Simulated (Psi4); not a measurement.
# SiNH5 (SMILES [SiH3]N): B3LYP/6-31G(d) (spherical functions)

What is the vertical singlet–triplet gap of SiNH5 at B3LYP/6-31G* (spherical functions)? 

The results are computed with Psi4 1.11.

### 1 The structure to begin with

SiNH5 has 7 atoms, charge 0, and is taken as a singlet. SMILES: `[SiH3]N`. The coordinates come from a PBE0-D4/def2-TZVP relaxation.

Bond lengths: Si1–N2 1.720 Å, Si1–H3 1.486 Å, Si1–H4 1.486 Å, Si1–H5 1.494 Å, N2–H6 1.007 Å, N2–H7 1.007 Å. Angles: Si1–N2–H6 119.6°, Si1–N2–H7 119.6°, N2–Si1–H3 107.9°, N2–Si1–H4 107.9°, N2–Si1–H5 116.0°, H6–N2–H7 110.7°, H3–Si1–H4 110.5°, H3–Si1–H5 107.3°, H4–Si1–H5 107.3°.

### 2 A single-point energy at B3LYP/6-31G(d) (spherical functions)

Input file run.py:

```python
import psi4

psi4.set_memory('2200 MB')
psi4.set_num_threads(1)
psi4.set_output_file('run.log', False)

geom = psi4.geometry("""
Si    -0.413010    -0.292700    -0.422350
N      0.611760     0.348670     0.801280
H     -0.018320    -1.706330    -0.653330
H     -1.813170    -0.217090     0.068940
H     -0.367930     0.402730    -1.743970
H      0.391580     1.238230     1.219480
H      1.609100     0.226510     0.729930
symmetry c1
no_reorient
no_com
""")

psi4.set_options({
    'basis': '6-31G*',
    'puream': True,
    'e_convergence': 1e-09,
    'd_convergence': 1e-08,
    'scf_type': 'pk',
    'dft_radial_points': 99,
    'dft_spherical_points': 590,
})

E, wfn = psi4.energy('b3lyp', return_wfn=True)
psi4.oeprop(wfn, 'WIBERG_LOWDIN_INDICES', 'DIPOLE', 'MULLIKEN_CHARGES')
print(f'total energy {E:.8f} hartree = {E * 27.211386:.5f} eV')
```

Started as:

```sh
$ python run.py
```

run.log (excerpt; [...] marks lines left out):

```text
[...]
  Running in c1 symmetry.
[...]
  Nuclear repulsion =   64.839844758789525
[...]
  Multiplicity = 1
[...]
  Nalpha       = 13
  Nbeta        = 13
[...]
    Number of basis functions: 42
[...]
   @RKS iter   1:  -347.01895639912561   -2.14107e-01   1.73124e-02 ADIIS/DIIS
[...]
   @RKS iter  10:  -347.25866418599566   -7.95808e-13   4.19265e-09 DIIS
[...]
    Orbital Energies [Eh]
    ---------------------
    Doubly Occupied:
       1A    -66.115509     2A    -14.303086     3A     -5.276402
       4A     -3.634775     5A     -3.634259     6A     -3.633673
       7A     -0.846221     8A     -0.536209     9A     -0.490760
      10A     -0.397396    11A     -0.345331    12A     -0.337548
      13A     -0.250769
[...]
  @RKS Final Energy:  -347.25866418599566
   => Energetics <=
    Nuclear Repulsion Energy =             64.8398447587895248
    One-Electron Energy =                -607.4436012190816427
    Two-Electron Energy =                 219.3551208649317630
    DFT Exchange-Correlation Energy =     -24.0100285906353363
    Empirical Dispersion Energy =           0.0000000000000000
    VV10 Nonlocal Energy =                  0.0000000000000000
    Total Energy =                       -347.2586641859955989
[...]
 Multipole Moments:
 ------------------------------------------------------------------------------------
     Multipole            Electronic (a.u.)      Nuclear  (a.u.)        Total (a.u.)
 ------------------------------------------------------------------------------------
 L = 1.  Multiply by 2.5417464519 to convert [e a0] to [Debye]
 Dipole X            :          3.5894178           -3.2098132            0.3796046
 Dipole Y            :          3.6428661           -3.2372142            0.4056518
 Dipole Z            :          1.3961845           -1.2904751            0.1057095
 Magnitude           :                                                    0.5655330
[...]
  Mulliken Charges: (a.u.)
   Center  Symbol    Alpha    Beta     Spin     Total
       1    SI     6.76051  6.76051  0.00000  0.47898
       2     N     3.93133  3.93133  0.00000 -0.86267
       3     H     0.54176  0.54176  0.00000 -0.08353
       4     H     0.54177  0.54177  0.00000 -0.08354
       5     H     0.55259  0.55259  0.00000 -0.10518
       6     H     0.33602  0.33602  0.00000  0.32797
       7     H     0.33601  0.33601  0.00000  0.32797
   Total alpha = 13.00000, Total beta = 13.00000, Total charge =  0.00000
  Wiberg Bond Indices using Orthogonal Lowdin Orbitals:
[...]
```

The script printed:

```text
total energy -347.25866419 hartree = -9449.38955 eV
```

Wall time 8.7 s (1 thread of Intel Xeon Platinum 8488C (Sapphire Rapids), shared host); peak memory 0.69 GiB.

### 3 The triplet: energy and forces at UB3LYP/6-31G(d) (spherical functions)

Input file job.inp:

```
memory 2.2 GB

molecule molecule1 {
  0 3
  Si    -0.413010    -0.292700    -0.422350
  N      0.611760     0.348670     0.801280
  H     -0.018320    -1.706330    -0.653330
  H     -1.813170    -0.217090     0.068940
  H     -0.367930     0.402730    -1.743970
  H      0.391580     1.238230     1.219480
  H      1.609100     0.226510     0.729930
  symmetry c1
}

set globals {
  basis                6-31G*
  reference            uks
  puream               true
  e_convergence        1e-09
  d_convergence        1e-08
  scf_type             pk
  dft_radial_points    99
  dft_spherical_points 590
  maxiter              100
}

energy_value, wavefunction = gradient('b3lyp', return_wfn=True)
oeprop(wavefunction, 'WIBERG_LOWDIN_INDICES', 'QUADRUPOLE', 'DIPOLE')
print_variables()
```

Started as:

```sh
$ psi4 job.inp job.out -n 1
```

job.out (excerpt; [...] marks lines left out):

```text
[...]
  Running in c1 symmetry.
[...]
  Nuclear repulsion =   64.839844758789525
[...]
  Multiplicity = 3
[...]
  Nalpha       = 14
  Nbeta        = 12
[...]
    Number of basis functions: 42
[...]
   @UKS iter   1:  -346.80264689830358    2.20249e-03   1.58553e-02 ADIIS/DIIS
[...]
   @UKS iter  14:  -347.03605199335544   -2.67164e-12   4.57543e-09 DIIS
[...]
   @S^2 Observed:                2.005218751E+00
[...]
    Orbital Energies [Eh]
    ---------------------
    Alpha Occupied:
       1A    -66.126794     2A    -14.428750     3A     -5.289698
       4A     -3.649278     5A     -3.647120     6A     -3.646123
       7A     -0.963881     8A     -0.587837     9A     -0.579985
      10A     -0.463930    11A     -0.427786    12A     -0.348049
      13A     -0.347029    14A     -0.055896
    Alpha Virtual:
      15A      0.061704    16A      0.071100    17A      0.073328
      18A      0.083611    19A      0.130865    20A      0.207306
      21A      0.229185    22A      0.245389    23A      0.317121
      24A      0.494920    25A      0.544433    26A      0.593425
[...]
  @UKS Final Energy:  -347.03605199335544
   => Energetics <=
    Nuclear Repulsion Energy =             64.8398447587895248
    One-Electron Energy =                -606.1727546645240636
    Two-Electron Energy =                 218.2239856744433553
    DFT Exchange-Correlation Energy =     -23.9271277620641776
    Empirical Dispersion Energy =           0.0000000000000000
    VV10 Nonlocal Energy =                  0.0000000000000000
    Total Energy =                       -347.0360519933553860
[...]
  -Total Gradient:
     Atom            X                  Y                   Z
    ------   -----------------  -----------------  -----------------
       1        0.052844108024     0.041143317315     0.046404062159
       2       -0.017222088808    -0.013617350489    -0.014709942880
       3       -0.003761275200    -0.002404242869    -0.001509272616
       4       -0.002503394817    -0.003439964150    -0.002004786609
       5       -0.002987868544    -0.004179874124     0.001186318588
       6        0.015450840097    -0.032535053197    -0.026186911750
       7       -0.041820465857     0.015032615769    -0.003178713778
[...]
```

Wall time 16 s (1 thread of Intel Xeon Platinum 8488C (Sapphire Rapids), shared host); peak memory 0.69 GiB.

### 4 What came out

Level: B3LYP/6-31G* (spherical functions).

| quantity | value |
| --- | --- |
| singlet: total energy | -347.25866 Eh |
| singlet: dipole moment | 1.44 D |
| singlet: HOMO energy | -6.82 eV |
| singlet: LUMO energy | 0.72 eV |
| singlet: HOMO–LUMO gap | 7.55 eV |
| triplet: total energy | -347.03605 Eh |
| triplet: dipole moment | 2.42 D |
| triplet: HOMO energy (highest over α and β) | -1.52 eV |
| triplet: ⟨S²⟩ | 2.005 |
| triplet: largest force on an atom | 4.190 eV/Å |
| vertical energy of the triplet above the singlet | 6.058 eV |

What this shows: At this shape the triplet lies 6.06 eV (584 kJ/mol) above the singlet. Mulliken charges (singlet) run from -0.86 on N2 to +0.48 on Si1; they depend strongly on the basis.
